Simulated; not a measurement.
Input for the program: FCI/cc-pV(D+d)Z on AlH, a point of a bond scan (R = 1.330 Å). Files ending in .json are basis or fitting sets from the Basis Set Exchange.

Input:
```yaml
crystal:
  periodic: [false, false, false]
  atoms:
    - {symbol: Al, position_ang: [-0.00000000, -0.00000000, -0.11871804]}
    - {symbol: H, position_ang: [0.00000000, 0.00000000, 1.21092406]}
basis:
  gaussian:
    orbitals: cc-pV_D+d_Z.json
magnetization: {spin_polarized: false}
correlation: {method: fci, electrons: outside_noble_gas}
```

Output:

```
WARN dft: RAYON_NUM_THREADS=2 ignored (pool sized by the plan → 2); use --threads N
Functional definition: HF
integrals: 0.01 GiB planned
505 factors; integrals over basis functions are off by at most 1.1e-7 eV
mean field: 0.06 GiB planned
mean field evaluation 1: about -6596.4812 eV, gradient 6.3e0 eV
mean field evaluation 2: about -6596.4815 eV, gradient 6.3e0 eV
mean field evaluation 4: about -6596.6893 eV, gradient 2.3e-1 eV
mean field evaluation 8: about -6596.6898 eV, gradient 1.8e-4 eV
mean field -6596.68983210 eV, -242.4238799326 hartree, gradient 1.0e-6 eV, S^2 0.000000; 0 other end points of the search recorded, 0 dependent functions left out; unrestricted orbitals would lower it
5 core orbitals not correlated
reference -6596.68983210 eV, -242.4238799326 hartree; 2, 2 occupied and 21, 21 virtual orbitals, 505 factors
configuration interaction: 0.05 GiB planned
state -6598.76196010 eV, -242.5000292323 hartree
Total energy: -6598.76196010 eV, -242.5000292323 hartree
```

Self-consistency was reached.

Cost: very roughly 1.0 core-seconds.
